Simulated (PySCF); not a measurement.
Isomers of C5H8 and their computed core-level spectra.

Method used: PySCF, delta-SCF UKS SCAN, pcX-2 on the ionised atom, pcseg-1 elsewhere, spin-free X2C. Geometries: PBE0-D3(BJ)/def2-SVP; isolated species, one conformer each.

Line lists (1s up to Mg, 2p3/2 beyond; areas count atoms within a level, one atom standing for each set equivalent by bonding):
1. C 1s: 290.14 (area 2), 290.52 (area 2), 290.89 (area 1) eV
2. C 1s: 289.73 (area 1), 289.91 (area 1), 290.51 (area 1), 290.68 (area 1), 290.79 (area 1) eV
3. C 1s: 290.03 (area 1), 290.49 (area 1), 290.69 (area 2), 291.50 (area 1) eV
4. C 1s: 290.07 (area 1), 290.59 (area 1), 290.76 (area 1), 290.78 (area 1), 291.44 (area 1) eV
5. C 1s: 289.73 (area 1), 290.32 (area 1), 290.52 (area 1), 290.52 (area 2) eV

Structures:
A. `C=CCC=C`
B. `C#CCCC`
C. `C=C1CCC1`
D. `C#CC(C)C`
E. `C=CC(=C)C`

**Question.** Match each list to its structure.

**Answer.** 
- 1 = A: no other candidate has these counts of sites. C 1s: 290.14 terminal =CH2 carbon (×2), 290.52 alkene CH carbon (×2), 290.89 allylic carbon.
- 2 = E: another candidate has the same counts of sites, so positions decide. C 1s: 289.73 terminal =CH2 carbon, 289.91 terminal =CH2 carbon, 290.51 alkene CH carbon, 290.68 fully substituted alkene carbon, 290.79 allylic carbon.
- 3 = D: another candidate has the same counts of sites, so positions decide. C 1s: 290.03 terminal alkyne carbon, 290.49 alkyne carbon, 290.69 methyl carbon (×2), 291.50 propargylic carbon.
- 4 = B: another candidate has the same counts of sites, so positions decide. C 1s: 290.07 terminal alkyne carbon, 290.59 alkyne carbon, 290.76 methyl carbon, 290.78 chain CH2 carbon, 291.44 propargylic carbon.
- 5 = C: another candidate has the same counts of sites, so positions decide. C 1s: 289.73 terminal =CH2 carbon, 290.32 fully substituted alkene carbon, 290.52 four-membered-ring carbon, 290.52 allylic carbon (×2).

5 of these hole states are spin-contaminated (⟨S²⟩ up to 0.93, against 0.75; counted from 0.85) and less certain.

Time and hardware: 5 timed runs behind this (inputs of 13 atoms) needed 24 to 34 s of wall time each (median 26 s), on one thread of Arm Neoverse V1 or Intel Xeon Platinum 8488C (where recorded). Some hosts were shared with other jobs, which can slow a run.
